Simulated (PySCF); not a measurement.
Species: maleonitrile, C4H2N2.
Geometry (PBE0-D3(BJ)/def2-SVP, Å), atoms numbered from 1 in this order:
```
atom  x, y, z in Å
N1     2.0723    1.5947    0.3932
C2     1.4417    0.6439    0.1875
C3     0.7013   -0.5445   -0.0697
C4    -0.6436   -0.6032   -0.1185
C5    -1.5007    0.5160    0.0819
N6    -2.2239    1.4082    0.2406
H7     1.2841   -1.4548   -0.2358
H8    -1.1313   -1.5602   -0.3237
```

Method used: delta-SCF UKS SCAN, pcX-2 on the ionised atom, pcseg-1 elsewhere, spin-free X2C in PySCF. Each 1s hole has a ground state of its own, since the core basis sits on the ionised atom alone.

```
ionised atom  basis functions  E(ground) (Eh)  E(ionised) (Eh)
          C2              125      -263.03533       -252.26799
          C3              125      -263.03127       -252.26283
          N1              125      -263.04096       -248.13273
```

**Question.** Turn these total energies into binding energies.

**Answer.** E(ionised) − E(ground), at 27.2114 eV a hartree:

```tsv
atom	environment	difference (Eh)	binding energy (eV)
C2	nitrile carbon	10.76734	292.99
C3	alkene CH carbon	10.76844	293.02
N1	nitrile nitrogen	14.90823	405.67
```

**Question.** How much do the ground-state energies differ, and what would follow from using one of them for all holes?

**Answer.** They run from -263.0410 Eh (core basis on N1) to -263.0313 Eh (on C3), 0.0097 Eh or 0.26 eV apart, though the state is the same; only basis and grid differ. Pairing the ion of C3 with the ground state of N1 would put its binding energy 0.26 eV too high.

Only 1s holes are shown. The first atom of each set that the bonding makes equivalent was ionised and stands for the set. The unrestricted hole states depart most from a pure doublet (⟨S²⟩ = 0.75; over 0.85 named) for C 1s of C2/C5 (0.85), which makes this value less certain. Isolated species at its PBE0-D3(BJ)/def2-SVP geometry, gas phase.

The PySCF run behind this (8 atoms in its input) took 21 s on one thread (processor not recorded).
